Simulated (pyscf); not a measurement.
**Four-centre exchange: `[CH3][GaH2]` + `[ClH]` -> `[CH3][GaH][Cl]` + `[H][H]`**

Gas phase, singlet surface, charge 0. Bonds broken: Ga2–H6, Cl8–H9. Bonds formed: Ga2–Cl8, H6–H9. Structures and frequencies: ωB97X-D3(BJ)/def2-SVP in PySCF.

Transition state (Å):

```xyz
9

C     -1.3273    -0.8446     0.2994
Ga     0.0244     0.5023    -0.1073
H     -0.9550    -1.8521     0.0572
H     -2.2436    -0.6602    -0.2804
H     -1.5824    -0.8238     1.3712
H     -0.6531     2.0397    -0.3673
H      1.5359     0.6313     0.2299
Cl    -0.1215     0.8708    -2.6100
H     -0.5181     1.7583    -1.4845
```

One imaginary mode, 924i cm⁻¹; descent along it reached the two sides named, in the forms told below.

| bond | change | reactant side (Å) | saddle | product side |
|---|---|---|---|---|
| Ga2–H6 | breaks | 1.581 | 1.700 | 2.599 |
| Cl8–H9 | breaks | 1.287 | 1.487 | 3.0 |
| Ga2–Cl8 | forms | 2.8 | 2.534 | 2.170 |
| H6–H9 | forms | 2.8 | 1.160 | 0.763 |

Electronic energies relative to the separated reactants (kcal/mol):

| level | barrier | reaction energy | reverse barrier |
|---|---|---|---|
| ωB97X-D3(BJ)/def2-TZVP | 0.0 | -31.0 | 31.0 |
| PBE/def2-TZVP | -3.7 | -28.5 | 24.8 |
| r²SCAN/def2-TZVP | -4.0 | -30.4 | 26.4 |
| B3LYP-D3(BJ)/def2-TZVP | 0.1 | -29.4 | 29.5 |
| PBE0-D3(BJ)/def2-TZVP | -2.4 | -28.9 | 26.5 |
| M06-2X/def2-TZVP | -0.8 | -33.1 | 32.4 |
| ωB97M-D3(BJ)/def2-TZVP | 2.5 | -28.0 | 30.5 |
| HF/def2-TZVP | 15.8 | -28.0 | 43.8 |

With ωB97M-D3(BJ)/def2-TZVP energies and thermal terms (ideal gas, 1 atm, RRHO with modes under 100 cm⁻¹ raised to 100, one conformer), in kcal/mol; the product `[CH3][GaH][Cl]` keeps a small imaginary mode of 16i cm⁻¹:

```csv
T (K),ΔH‡,ΔG‡,ΔH
298,2.2,12.3,-28.4
600,1.9,22.7,-27.8
900,2.1,33.1,-27.4
1200,2.6,43.3,-27.2
```

On the reactant side the descent ends in a complex, 6.9 kcal/mol under the separated species and 6.9 kcal/mol under the saddle at ωB97X-D3(BJ)/def2-TZVP. At PBE, r²SCAN, PBE0-D3(BJ), M06-2X the saddle lies under the separated reactants, which points to a path from their complex (located at ωB97X-D3(BJ) alone). This is the saddle that the search found; another between the same sides may lie lower. Elements up to Kr have no core potential and no relativistic terms here.
